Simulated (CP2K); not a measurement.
# CH7BSi (SMILES CB[SiH3]) at revPBE-D3(BJ)/TZV2P-MOLOPT-PBE-GTH (core potential)

What is the energy change on altering one bond length of CH7BSi at revPBE-D3(BJ)/TZV2P-MOLOPT-PBE-GTH (core potential)? 

The calculation is run with CP2K 2026.2.

**1. Starting point**

CH7BSi: 10 atoms, total charge 0, spin state singlet. As SMILES, `CB[SiH3]`. Geometry: relaxed at PBE0-D4/def2-TZVP.

Bond lengths: C1–B2 1.550 Å, B2–Si3 2.018 Å, C1–H4 1.106 Å, C1–H5 1.092 Å, C1–H6 1.091 Å, B2–H7 1.201 Å, Si3–H8 1.491 Å, Si3–H9 1.491 Å, Si3–H10 1.494 Å. Some angles: C1–B2–Si3 124.4°, C1–B2–H7 118.6°, Si3–B2–H7 117.0°, B2–C1–H4 102.7°, B2–C1–H5 114.9°, B2–C1–H6 116.1°, B2–Si3–H8 111.7°, B2–Si3–H9 114.0°, B2–Si3–H10 107.9°, H4–C1–H5 105.3°.

**2. The energy at revPBE-D3(BJ)/TZV2P-MOLOPT-PBE-GTH (core potential)**

The input, molecule.xyz:

```xyz
10

C     -1.087900     0.975000    -0.576900
B      0.112000     0.000300    -0.689900
Si     1.014100    -0.883100     0.884800
H     -1.958400     0.307500    -0.716200
H     -1.157900     1.712200    -1.380000
H     -1.228600     1.454100     0.393400
H      0.516800    -0.288200    -1.783700
H      1.154200    -2.354100     0.685500
H      0.324900    -0.654200     2.186700
H      2.393700    -0.320800     0.999300
```

The input, molecule.inp:

```
&GLOBAL
    PROJECT_NAME molecule
    RUN_TYPE ENERGY
    PRINT_LEVEL MEDIUM
&END GLOBAL
&FORCE_EVAL
    METHOD QS
    &DFT
        BASIS_SET_FILE_NAME BASIS_MOLOPT_UZH
        POTENTIAL_FILE_NAME POTENTIAL_UZH
        &QS
            METHOD GPW
            EPS_DEFAULT 1.0E-10
        &END QS
        &MGRID
            CUTOFF 400
            REL_CUTOFF 50
            NGRIDS 4
        &END MGRID
        # no periodic images
        &POISSON
            PERIODIC NONE
            POISSON_SOLVER MULTIPOLE
        &END POISSON
        # self-consistent field
        &SCF
            SCF_GUESS ATOMIC
            EPS_SCF 1.0E-06
            MAX_SCF 80
            ADDED_MOS 10
            &DIAGONALIZATION
                ALGORITHM STANDARD
            &END DIAGONALIZATION
            &MIXING
                METHOD PULAY_MIXING
                ALPHA 0.2
                NBUFFER 8
            &END MIXING
        &END SCF
        # functional
        &XC
            &XC_FUNCTIONAL
                &PBE
                    PARAMETRIZATION REVPBE
                &END PBE
            &END XC_FUNCTIONAL
            &VDW_POTENTIAL
                POTENTIAL_TYPE PAIR_POTENTIAL
                &PAIR_POTENTIAL
                    TYPE DFTD3(BJ)
                    PARAMETER_FILE_NAME dftd3.dat
                    REFERENCE_FUNCTIONAL revPBE
                    R_CUTOFF 15
                &END PAIR_POTENTIAL
            &END VDW_POTENTIAL
        &END XC
        &PRINT
            &MOMENTS
                PERIODIC F
                REFERENCE COM
                MAX_MOMENT 1
            &END MOMENTS
            &MO ON
                ENERGIES T
                OCCUPATION_NUMBERS T
                NDIGITS 6
                &EACH
                    QS_SCF 0
                &END EACH
                ADD_LAST NUMERIC
            &END MO
            &HIRSHFELD OFF
            &END HIRSHFELD
        &END PRINT
    &END DFT
    # structure
    &SUBSYS
        &CELL
            ABC 11.4 11.1 11
            PERIODIC NONE
        &END CELL
        &TOPOLOGY
            COORD_FILE_NAME molecule.xyz
            COORD_FILE_FORMAT XYZ
            &CENTER_COORDINATES
            &END CENTER_COORDINATES
        &END TOPOLOGY
        &KIND C
            BASIS_SET TZV2P-MOLOPT-PBE-GTH-q4
            POTENTIAL GTH-PBE-q4
        &END KIND
        &KIND B
            BASIS_SET TZV2P-MOLOPT-PBE-GTH-q3
            POTENTIAL GTH-PBE-q3
        &END KIND
        &KIND Si
            BASIS_SET TZV2P-MOLOPT-PBE-GTH-q4
            POTENTIAL GTH-PBE-q4
        &END KIND
        &KIND H
            BASIS_SET TZV2P-MOLOPT-PBE-GTH-q1
            POTENTIAL GTH-PBE-q1
        &END KIND
    &END SUBSYS
&END FORCE_EVAL
```

On the command line:

```console
OMP_NUM_THREADS=1 cp2k.psmp molecule.inp > molecule.out
```

The program printed:

```text
CP2K| version string:                                       CP2K version 2026.2
[...]
 GLOBAL| Method name                                                        CP2K
[...]
 GLOBAL| Run type                                                         ENERGY
[...]
 DFT| Spin restricted Kohn-Sham (RKS) calculation                            RKS
 DFT| Multiplicity                                                             1
[...]
 DFT| Charge                                                                   0
[...]
 FUNCTIONAL| PBE:
[...]
 QS| Method:                                                                 GPW
[...]
 QS| Density cutoff [a.u.]:                                                200.0
[...]
 QS| Relative density cutoff [a.u.]:                                        25.0
[...]
                             - Atoms:                                         10
[...]
                             - Spherical basis functions:                    185
[...]
 Number of electrons:                                                         18
[...]
     1 NoMix/Diag. 0.20E+00    2.8     0.97310926       -15.9714615767 -1.60E+01
[...]
    19 Pulay/Diag. 0.20E+00    3.5     0.00000096       -16.6062215805 -2.52E-07
  *** SCF run converged in    19 steps ***
[...]
  Overlap energy of the core charge distribution:               0.00000244352819
  Self energy of the core charge distribution:                -39.48863854982755
  Core Hamiltonian energy:                                     11.82481126120113
  Hartree energy:                                              17.58130679180899
  Exchange-correlation energy:                                 -6.50867455359845
  Dispersion energy:                                           -0.01502897358680
  Total energy:                                               -16.60622158047449
[...]
                     Mulliken Population Analysis
 #  Atom  Element  Kind  Atomic population                           Net charge
       1     C        1          3.994270                              0.005730
       2     B        2          2.895554                              0.104446
       3     Si       3          3.711155                              0.288845
       4     H        4          1.021050                             -0.021050
       5     H        4          1.016004                             -0.016004
       6     H        4          1.029598                             -0.029598
       7     H        4          1.059295                             -0.059295
       8     H        4          1.088329                             -0.088329
       9     H        4          1.095964                             -0.095964
      10     H        4          1.088782                             -0.088782
 # Total charge                             18.000000                  0.000000
[...]
  Dipole moment [Debye]
    X= -0.9723114E+00 Y=  0.6352146E+00 Z= -0.4732811E+00  Total=      1.2541459
 ENERGY| Total FORCE_EVAL ( QS ) energy [hartree]            -16.606221580474489
[...]
```

Wall time 68 s (1 thread of Intel Xeon Platinum 8259CL at 2.50GHz (Skylake/Cascade Lake), shared host); peak memory 1.8 GiB.

**3. The distorted shape, same level**

The input, calc.inp:

```
&GLOBAL
 PROJECT_NAME calc
 RUN_TYPE ENERGY
 PRINT_LEVEL MEDIUM
&END GLOBAL
&FORCE_EVAL
 METHOD QS
 &DFT
  BASIS_SET_FILE_NAME BASIS_MOLOPT_UZH
  POTENTIAL_FILE_NAME POTENTIAL_UZH
  &QS
   METHOD GPW
   EPS_DEFAULT 1.0E-10
  &END QS
  &MGRID
   CUTOFF 400
   REL_CUTOFF 50
   NGRIDS 4
  &END MGRID
  &POISSON
   PERIODIC NONE
   POISSON_SOLVER MULTIPOLE
  &END POISSON
  &SCF
   SCF_GUESS ATOMIC
   EPS_SCF 1.0E-06
   MAX_SCF 150
   ADDED_MOS 5
   &DIAGONALIZATION
    ALGORITHM STANDARD
   &END DIAGONALIZATION
   &MIXING
    METHOD BROYDEN_MIXING
    ALPHA 0.2
    NBUFFER 8
   &END MIXING
  &END SCF
  &XC
   &XC_FUNCTIONAL
    &PBE
     PARAMETRIZATION REVPBE
    &END PBE
   &END XC_FUNCTIONAL
   &VDW_POTENTIAL
    POTENTIAL_TYPE PAIR_POTENTIAL
    &PAIR_POTENTIAL
     TYPE DFTD3(BJ)
     PARAMETER_FILE_NAME dftd3.dat
     REFERENCE_FUNCTIONAL revPBE
     R_CUTOFF 15
    &END PAIR_POTENTIAL
   &END VDW_POTENTIAL
  &END XC
  &PRINT
   &MOMENTS
    PERIODIC F
    REFERENCE COM
    MAX_MOMENT 1
   &END MOMENTS
   &MO ON
    ENERGIES T
    OCCUPATION_NUMBERS T
    NDIGITS 6
    &EACH
     QS_SCF 0
    &END EACH
    ADD_LAST NUMERIC
   &END MO
   &HIRSHFELD OFF
   &END HIRSHFELD
  &END PRINT
 &END DFT
 &SUBSYS
  &CELL
   ABC 11.4 11.1 11.8
   PERIODIC NONE
  &END CELL
  &COORD
   C      4.394450     6.845950     5.559112
   B      5.594350     5.871250     5.446112
   Si     6.496450     4.987850     7.020812
   H      3.523950     6.178450     5.419812
   H      4.324450     7.583150     4.756012
   H      4.253750     7.325050     6.529412
   H      6.322984     5.351954     3.477288
   H      6.636550     3.516850     6.821512
   H      5.807250     5.216750     8.322712
   H      7.876050     5.550150     7.135312
  &END COORD
  &KIND C
   BASIS_SET TZV2P-MOLOPT-PBE-GTH-q4
   POTENTIAL GTH-PBE-q4
  &END KIND
  &KIND B
   BASIS_SET TZV2P-MOLOPT-PBE-GTH-q3
   POTENTIAL GTH-PBE-q3
  &END KIND
  &KIND Si
   BASIS_SET TZV2P-MOLOPT-PBE-GTH-q4
   POTENTIAL GTH-PBE-q4
  &END KIND
  &KIND H
   BASIS_SET TZV2P-MOLOPT-PBE-GTH-q1
   POTENTIAL GTH-PBE-q1
  &END KIND
 &END SUBSYS
&END FORCE_EVAL
```

On the command line:

```console
OMP_NUM_THREADS=1 cp2k.psmp calc.inp > calc.out
```

The program printed, cut to the lines that bear on the results:

```text
CP2K| version string:                                       CP2K version 2026.2
[...]
 GLOBAL| Method name                                                        CP2K
[...]
 GLOBAL| Run type                                                         ENERGY
[...]
 DFT| Spin restricted Kohn-Sham (RKS) calculation                            RKS
 DFT| Multiplicity                                                             1
[...]
 DFT| Charge                                                                   0
[...]
 FUNCTIONAL| PBE:
[...]
 QS| Method:                                                                 GPW
[...]
 QS| Density cutoff [a.u.]:                                                200.0
[...]
 QS| Relative density cutoff [a.u.]:                                        25.0
[...]
                             - Atoms:                                         10
[...]
                             - Spherical basis functions:                    185
[...]
 Number of electrons:                                                         18
[...]
     1 NoMix/Diag. 0.20E+00    2.9     0.91093634       -15.9032651226 -1.59E+01
[...]
    27 Broy./Diag. 0.20E+00    4.0     0.00000072       -16.5051270668 -1.40E-06
  *** SCF run converged in    27 steps ***
[...]
  Overlap energy of the core charge distribution:               0.00000107147242
  Self energy of the core charge distribution:                -39.48863854982755
  Core Hamiltonian energy:                                     11.50914243515557
  Hartree energy:                                              17.84881709942611
  Exchange-correlation energy:                                 -6.35810975167496
  Dispersion energy:                                           -0.01633937139047
  Total energy:                                               -16.50512706683888
[...]
                     Mulliken Population Analysis
 #  Atom  Element  Kind  Atomic population                           Net charge
       1     C        1          3.966788                              0.033212
       2     B        2          2.961951                              0.038049
       3     Si       3          3.696165                              0.303835
[...]
  Dipole moment [Debye]
    X= -0.1597866E+01 Y=  0.1056049E+01 Z=  0.1401654E+01  Total=      2.3734046
 ENERGY| Total FORCE_EVAL ( QS ) energy [hartree]            -16.505127066838877
[...]
```

Run time: 1.8 min. Hardware: 1 thread of Intel Xeon Platinum 8259CL at 2.50GHz (Skylake/Cascade Lake), shared host; peak memory 2 GiB.

**4. What came out**

At revPBE-D3(BJ)/TZV2P-MOLOPT-PBE-GTH (core potential):

```
                                                         quantity          value
                                        first shape: total energy   -16.60622 Eh
                                       first shape: dipole moment         1.25 D
                                         first shape: HOMO energy       -6.67 eV
                                         first shape: LUMO energy       -2.60 eV
                                       first shape: HOMO–LUMO gap        4.08 eV
                                   first shape: dispersion energy  -39.46 kJ/mol
                                    distorted shape: total energy   -16.50513 Eh
                                   distorted shape: dipole moment         2.37 D
                                     distorted shape: HOMO energy       -5.85 eV
                                     distorted shape: LUMO energy       -3.01 eV
                                   distorted shape: HOMO–LUMO gap        2.84 eV
                               distorted shape: dispersion energy  -42.90 kJ/mol
energy change with the B2–H7 bond stretched from 1.201 to 2.163 Å       2.751 eV
```

In words: One bond (distorted shape) is far stretched, which a spin-restricted single reference describes badly; a broken-symmetry solution may lie lower. With the B2–H7 bond stretched from 1.201 to 2.163 Å the energy rises by 2.75 eV (63 kcal/mol). The first shape isn't relaxed at this level, so the change isn't measured from a minimum. A restricted reference can't describe the breaking bond well at this length.
